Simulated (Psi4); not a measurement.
# BH5S (SMILES [BH3-][SH2+]): CCSD(T)/jun-cc-pVDZ (sweep point 2)

Aim: the vertical ionisation energy of BH5S at CCSD(T)/jun-cc-pVDZ (sweep point 2), from 2 runs. The job is set up through a Python script.

Program for the calculation: Psi4 1.11.

## Step 1: The system as given

The species is BH5S (7 atoms), meant as a singlet with charge 0. As SMILES, `[BH3-][SH2+]`. The coordinates come from a PBE0-D4/def2-TZVP relaxation.

Bond lengths: B1–S2 1.975 Å, B1–H3 1.207 Å, B1–H4 1.203 Å, B1–H5 1.207 Å, S2–H6 1.346 Å, S2–H7 1.346 Å. Angles: B1–S2–H6 103.7°, B1–S2–H7 103.7°, S2–B1–H3 100.3°, S2–B1–H4 107.0°, S2–B1–H5 100.3°, H6–S2–H7 92.5°, H3–B1–H4 116.2°, H3–B1–H5 113.7°, H4–B1–H5 116.2°.

## Step 2: A single-point energy at CCSD(T)/jun-cc-pVDZ (sweep point 2)

Input file job.py:

```python
import psi4

psi4.set_memory(1600000000)
psi4.set_num_threads(1)
psi4.set_output_file('bh5s.out', False)

m = psi4.geometry("""
0 1
B     -0.99324005    -0.87210861    -0.95298888
S      1.07449827     1.84739626     0.54972133
H     -3.06740345     0.06878603    -0.81541682
H     -0.65082168    -2.73556754     0.30178926
H     -0.14248535    -0.91103696    -3.06986009
H      0.54046167     1.70793447     3.03282146
H      3.35501976     0.76628394     0.86719532
units bohr
symmetry c1
""")

options = {'basis': 'jun-cc-pVDZ', 'puream': True, 'scf_type': 'pk', 'num_frozen_docc': 6}
psi4.set_options(options)

energy_value = psi4.energy('ccsd(t)', molecule=m)
print(f'total energy {energy_value:.8f} hartree = {energy_value * 27.211386:.5f} eV')
for k, v in sorted(psi4.core.scalar_variables().items()):
    print(f'{k:45s} {v:18.10f}')
```

On the command line:

```sh
$ python job.py
```

bh5s.out:

```text
[...]
  Running in c1 symmetry.
[...]
  Nuclear repulsion =   54.745215378025932
[...]
  Multiplicity = 1
[...]
  Nalpha       = 13
  Nbeta        = 13
[...]
    Number of basis functions: 65
[...]
   @RHF iter   1:  -425.00088376462685   -3.40648e-01   4.67309e-03 DIIS/ADIIS
[...]
   @RHF iter  10:  -425.08622499650210   -1.60298e-11   9.78616e-09 DIIS
[...]
    Orbital Energies [Eh]
    ---------------------
    Doubly Occupied:
       1A    -92.033639     2A     -9.036885     3A     -7.554186
       4A     -6.718508     5A     -6.717743     6A     -6.715673
       7A     -1.056013     8A     -0.704517     9A     -0.643909
      10A     -0.554784    11A     -0.455479    12A     -0.438778
      13A     -0.426872
[...]
  @RHF Final Energy:  -425.08622499650210
   => Energetics <=
    Nuclear Repulsion Energy =             54.7452153780259323
    One-Electron Energy =                -693.5489063756035648
    Two-Electron Energy =                 213.7174660010755360
    Total Energy =                       -425.0862249965020965
[...]
 Multipole Moments:
 ------------------------------------------------------------------------------------
     Multipole            Electronic (a.u.)      Nuclear  (a.u.)        Total (a.u.)
 ------------------------------------------------------------------------------------
 L = 1.  Multiply by 2.5417464519 to convert [e a0] to [Debye]
 Dipole X            :          1.4712148           -0.4383346            1.0328801
 Dipole Y            :          2.8466948           -2.0850382            0.7616566
 Dipole Z            :          0.6712695            0.3388852            1.0101547
 Magnitude           :                                                    1.6332099
[...]
      * MP2 total energy                      = -425.346109588188824
[...]
      * CCSD total energy                     = -425.388575896346083
[...]
      * CCSD(T) total energy                  = -425.396094432835696
```

On the terminal:

```text
total energy -425.39609443 hartree = -11575.61733 eV
(T) CORRECTION ENERGY                              -0.0075185365
CC D1 DIAGNOSTIC                                    0.0176960274
CC D2 DIAGNOSTIC                                    0.1495026041
CC NEW D1 DIAGNOSTIC                                0.0176960274
CC T1 DIAGNOSTIC                                    0.0090329436
CCSD CORRELATION ENERGY                            -0.3023508998
CCSD DOUBLES ENERGY                                -0.3023508998
CCSD ITERATIONS                                    13.0000000000
CCSD OPPOSITE-SPIN CORRELATION ENERGY              -0.2517048697
CCSD SAME-SPIN CORRELATION ENERGY                  -0.0506460301
CCSD SINGLES ENERGY                                 0.0000000000
CCSD TOTAL ENERGY                                -425.3885758963
CCSD(T) CORRELATION ENERGY                         -0.3098694363
CCSD(T) TOTAL ENERGY                             -425.3960944328
CURRENT CORRELATION ENERGY                         -0.3098694363
CURRENT ENERGY                                   -425.3960944328
CURRENT REFERENCE ENERGY                         -425.0862249965
DD SOLVATION ENERGY                                 0.0000000000
HF KINETIC ENERGY                                 425.0910137812
HF POTENTIAL ENERGY                              -850.1772387778
HF TOTAL ENERGY                                  -425.0862249965
HF VIRIAL RATIO                                     1.9999887347
MP2 CORRELATION ENERGY                             -0.2598845917
MP2 DOUBLES ENERGY                                 -0.2598845917
MP2 OPPOSITE-SPIN CORRELATION ENERGY               -0.2091155248
MP2 SAME-SPIN CORRELATION ENERGY                   -0.0507690669
MP2 SINGLES ENERGY                                 -0.0000000000
MP2 TOTAL ENERGY                                 -425.3461095882
NUCLEAR REPULSION ENERGY                           54.7452153780
ONE-ELECTRON ENERGY                              -693.5489063756
PCM POLARIZATION ENERGY                             0.0000000000
PE ENERGY                                           0.0000000000
SCF ITERATION ENERGY                             -425.0862249965
SCF ITERATIONS                                     10.0000000000
SCF TOTAL ENERGY                                 -425.0862249965
TWO-ELECTRON ENERGY                               213.7174660011
```

It took 9 s on 1 thread of Intel Xeon Platinum 8259CL at 2.50GHz (Skylake/Cascade Lake), shared host; peak memory 0.32 GiB.

## Step 3: The doublet cation, same level

Input file job.py:

```python
import psi4

psi4.set_memory('1600 MB')
psi4.set_num_threads(1)
psi4.set_output_file('bh5s.out', False)

molecule = psi4.geometry("""
1 2
B     -0.99324005    -0.87210861    -0.95298888
S      1.07449827     1.84739626     0.54972133
H     -3.06740345     0.06878603    -0.81541682
H     -0.65082168    -2.73556754     0.30178926
H     -0.14248535    -0.91103696    -3.06986009
H      0.54046167     1.70793447     3.03282146
H      3.35501976     0.76628394     0.86719532
units bohr
symmetry c1
""")

psi4.set_options({
    'basis': 'jun-cc-pVDZ',
    'reference': 'uhf',
    'puream': True,
    'scf_type': 'pk',
    'num_frozen_docc': 6,
    'maxiter': 150,
})

e = psi4.energy('ccsd(t)')
print(f'total energy {e:.8f} hartree = {e * 27.211386:.5f} eV')
for k, v in sorted(psi4.core.scalar_variables().items()):
    print(f'{k:45s} {v:18.10f}')
```

On the command line:

```sh
$ python job.py
```

bh5s.out:

```text
[...]
  Running in c1 symmetry.
[...]
  Nuclear repulsion =   54.745215378025932
[...]
  Multiplicity = 2
[...]
  Nalpha       = 13
  Nbeta        = 12
[...]
    Number of basis functions: 65
[...]
   @UHF iter   1:  -424.57680742934576    8.34278e-02   5.16049e-03 DIIS/ADIIS
[...]
   @UHF iter  24:  -424.70617666989233   -1.90425e-11   5.31348e-09 DIIS
[...]
   @S^2 Observed:                7.633323836E-01
[...]
    Orbital Energies [Eh]
    ---------------------
    Alpha Occupied:
       1A    -92.266533     2A     -9.268892     3A     -7.870658
       4A     -6.950021     5A     -6.949753     6A     -6.949047
       7A     -1.287759     8A     -1.044673     9A     -0.867297
      10A     -0.862171    11A     -0.743716    12A     -0.719711
      13A     -0.703658
    Alpha Virtual:
      14A     -0.113803    15A     -0.084566    16A     -0.074826
      17A     -0.063925    18A     -0.060543    19A     -0.043858
      20A     -0.018105    21A     -0.017131    22A     -0.001038
      23A      0.020270    24A      0.031597    25A      0.032331
[...]
  @UHF Final Energy:  -424.70617666989233
   => Energetics <=
    Nuclear Repulsion Energy =             54.7452153780259323
    One-Electron Energy =                -686.9673493900336325
    Two-Electron Energy =                 207.5159573421153993
    Total Energy =                       -424.7061766698923293
  UHF NO Occupations:
  HONO-2 :   11  A 1.9988407
  HONO-1 :   12  A 1.9951601
[...]
 Multipole Moments:
 ------------------------------------------------------------------------------------
     Multipole            Electronic (a.u.)      Nuclear  (a.u.)        Total (a.u.)
 ------------------------------------------------------------------------------------
 L = 1.  Multiply by 2.5417464519 to convert [e a0] to [Debye]
 Dipole X            :          0.6002673           -0.4383346            0.1619327
 Dipole Y            :          1.0924953           -2.0850382           -0.9925429
 Dipole Z            :          0.3031171            0.3388852            0.6420022
 Magnitude           :                                                    1.1931180
[...]
      * MP2 total energy                      = -424.943104891092275
[...]
      * CCSD total energy                     = -424.986281719424767
[...]
      * CCSD(T) total energy                     = -424.994916437593076
```

It took 21 s on 1 thread of Intel Xeon Platinum 8259CL at 2.50GHz (Skylake/Cascade Lake), shared host; peak memory 0.35 GiB.

## Step 4: Outcome

At CCSD(T)/jun-cc-pVDZ (sweep point 2), 6 core orbitals frozen:

| quantity | value |
| --- | --- |
| singlet BH5S: total energy | -425.39609 Eh |
| singlet BH5S: HOMO energy (Hartree–Fock orbitals) | -11.62 eV |
| singlet BH5S: LUMO energy (Hartree–Fock orbitals) | 1.06 eV |
| singlet BH5S: HOMO–LUMO gap (Hartree–Fock orbitals) | 12.67 eV |
| singlet BH5S: correlation energy (6 core orbitals frozen) | -309.9 mEh |
| singlet BH5S: (T) correction | -7.52 mEh |
| singlet BH5S: T1 diagnostic | 0.009 |
| doublet cation: total energy | -424.99492 Eh |
| doublet cation: HOMO energy (Hartree–Fock orbitals) (highest over α and β) | -18.50 eV |
| doublet cation: LUMO energy (Hartree–Fock orbitals) (lowest over α and β) | -9.03 eV |
| doublet cation: correlation energy (6 core orbitals frozen) | -288.7 mEh |
| doublet cation: (T) correction | -8.63 mEh |
| doublet cation: ⟨S²⟩ of the reference determinant | 0.763 |
| doublet cation: T1 diagnostic | 0.044 |
| vertical ionisation energy (to the doublet cation) | 10.917 eV |

In words: The vertical ionisation energy comes to 10.92 eV (252 kcal/mol). The triples (singlet BH5S) make up 2.4 % of the correlation energy. The triples (doublet cation) make up 3.0 % of the correlation energy.
